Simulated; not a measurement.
Compare A (`CC=C1CC1`) with its isomer B (`C=C/C=C/C`).

Gas-phase electronic energies from the program, PBE0-D4/def2-TZVP geometries. CCSD(T)/CBS is the MP2 limit (def2-TZVPP, def2-QZVPP) plus CCSD(T) − MP2 in def2-TZVPP, frozen cores. Functionals use def2-TZVPP. One conformer a species, not always the lowest.

Problem. Which is lower in electronic energy at CCSD(T)/CBS, and by how much? (An estimate is asked.)

Solution. The program gave: B, by 20.0 kcal/mol.

Problem. Give E(B) − E(A) in kcal/mol with HF/def2-TZVPP, B2PLYP, CCSD/def2-TZVPP, MP2/def2-TZVPP, r2SCAN-D4, PBE0-D4, CCSD(T)/def2-TZVPP. (Estimate.)

Solution. The program gave: HF/def2-TZVPP -22.5, B2PLYP -20.4, CCSD/def2-TZVPP -19.4, MP2/def2-TZVPP -17.7, r2SCAN-D4 -17.9, PBE0-D4 -15.4, CCSD(T)/def2-TZVPP -19.9. None reverses the order clearly.

Largest T1 diagnostic: 0.011.

In def2-TZVPP, CCSD(T) changes the Hartree–Fock value by +2.7 kcal/mol (the triples alone add −0.5 kcal/mol) and MP2 changes it by +4.8 kcal/mol. From PBE to PBE0 (25 % exact exchange), in def2-TZVPP and without D4, E(B) − E(A) moves by +1.2 kcal/mol.

Wall-clock times of runs on species here (13 atoms): PBE0-D4/def2-TZVPP single point (2 runs), 1.4 to 2.4 s each; PBE0-D4/def2-TZVP vibrational analysis, 2.5 min. They ran on 4 threads of Arm Neoverse V1 or Intel Xeon 6975P-C (where recorded). Some hosts were shared, so the times are rough. The program was a development build.
